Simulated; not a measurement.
**What a trial cell of HfGa₃ relaxes into**

Level of theory: DFT PBE, scalar-relativistic, plane waves, PAW. Cutoff 420 eV, Γ-centred k mesh, Gaussian smearing, no spin polarisation in the final step.

HfGa₃ was placed on the A15 structure type (Pm-3n, No. 223), with Hf in place of Si, Ga in place of Cr, at a guessed volume.

```xyz
8
Lattice="5.1755 0.0000 0.0000 0.0000 5.1755 0.0000 0.0000 0.0000 5.1755" Properties=species:S:1:pos:R:3 pbc="T T T"
Hf    0.0000    0.0000    0.0000
Hf    2.5878    2.5878    2.5878
Ga    0.0000    2.5878    1.2939
Ga    0.0000    2.5878    3.8817
Ga    1.2939    0.0000    2.5878
Ga    3.8817    0.0000    2.5878
Ga    2.5878    3.8817    0.0000
Ga    2.5878    1.2939    0.0000
```

Cell and atoms relax at zero pressure; the relaxation can't lower the symmetry of the start. After a coarse first stage the cell is made exact in the group found at 0.06 Å.

The zero of energy is the elements' standard structures at the same level; no fitted shifts are applied.

Question: Which crystal results?

Answer: It keeps Pm-3n (No. 223). The result has the A15 structure. Conventional cell: a = 5.258 Å. Hf is coordinated by 12 Ga at 2.94 Å; Ga is coordinated by 2 Ga at 2.63 Å, 4 Hf at 2.94 Å and 8 Ga at 3.22 Å.

```xyz
8
Lattice="5.2583 0.0000 0.0000 0.0000 5.2583 0.0000 0.0000 0.0000 5.2583" Properties=species:S:1:pos:R:3 pbc="T T T"
Hf    0.0000    0.0000    0.0000
Hf    2.6291    2.6291    2.6291
Ga    0.0000    2.6291    1.3146
Ga    0.0000    2.6291    3.9437
Ga    1.3146    0.0000    2.6291
Ga    3.9437    0.0000    2.6291
Ga    2.6291    3.9437    0.0000
Ga    2.6291    1.3146    0.0000
```

Question: What are its volume, energy, density and gap?

Answer: The volume per atom is 18.17 Å³, the density is 8.86 g/cm³ and the energy over the elements is -0.13 eV/atom. The gap on the 8×8×8 mesh is 0 eV (a metal).

The final run used a 8×8×8 mesh on its 8-atom cell and 0.10 eV smearing. For metals, differences of a few meV/atom aren't resolved. Spin–orbit coupling is left out. A later test with randomly moved atoms lowered the energy by 44 meV/atom on a coarse mesh, so it isn't stable against such moves and is likely a saddle point held by symmetry.

Cost: 5 runs of about 14 core-minutes in all, on Arm Neoverse V1 (shared hosts).